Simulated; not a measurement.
in.yaml

```yaml
crystal:
  periodic: [false, false, false]
  atoms:
    - {symbol: P, position_ang: [0.000000, 0.000000, 1.637183]}
    - {symbol: Ga, position_ang: [0.000000, 0.000000, -0.685019]}
    - {symbol: H, position_ang: [0.000000, -1.364953, -1.462469]}
    - {symbol: H, position_ang: [0.000000, 1.364953, -1.462469]}
basis:
  gaussian: {orbitals: 6-31G}
total_charge: 1
magnetization: {spin_polarized: true, initial_magnetization: 3}
hamiltonian: {xc: hf}
output: {forces: true, orbitals: {seedname: orbitals}}
```

```sh
$ dft run in.yaml --threads 1 --pin off --events-out ev --progress --plain --max-ram 2393MiB
```

Output:

```
454 factors; integrals over basis functions are off by at most 6.3e-4 eV
mean field evaluation 1: about -61617.8301 eV, gradient 6.7e0 eV
mean field evaluation 2: about -61617.8793 eV, gradient 6.8e0 eV
mean field evaluation 4: about -61618.7296 eV, gradient 1.5e0 eV
mean field evaluation 8: about -61618.7709 eV, gradient 3.0e-1 eV
mean field evaluation 16: about -61604.2016 eV, gradient 9.0e0 eV
mean field -61618.77480964 eV, -2264.4482075485 hartree, gradient 4.1e-5 eV, S^2 3.755376; 0 other end points of the search recorded, 0 dependent functions left out
the calculation of the forces begins
reference -61618.77480964 eV, -2264.4482075485 hartree; 25, 22 occupied and 21, 24 virtual orbitals, 454 factors
Total energy: -61618.77480964 eV, -2264.4482075485 hartree
Atom 0 at     0.000000     0.000000     1.637183 Å, force    -0.000000     0.000000     2.202433 eV/Å
Atom 1 at     0.000000     0.000000    -0.685019 Å, force     0.000000    -0.000000    -3.831341 eV/Å
Atom 2 at     0.000000    -1.364953    -1.462469 Å, force     0.000000    -0.163255     0.814454 eV/Å
Atom 3 at     0.000000     1.364953    -1.462469 Å, force    -0.000000     0.163255     0.814454 eV/Å
Dipole moment:     0.000000    -0.000000     0.536634 e Å
```

Forces (eV/Å):
```
P    0.000  0.000  2.202
Ga   0.000  0.000 -3.831
H    0.000 -0.163  0.814
H    0.000  0.163  0.814
```

Ran on 1 thread of AMD EPYC, shared host: 2.6 s wall, 0.19 GiB peak host memory.
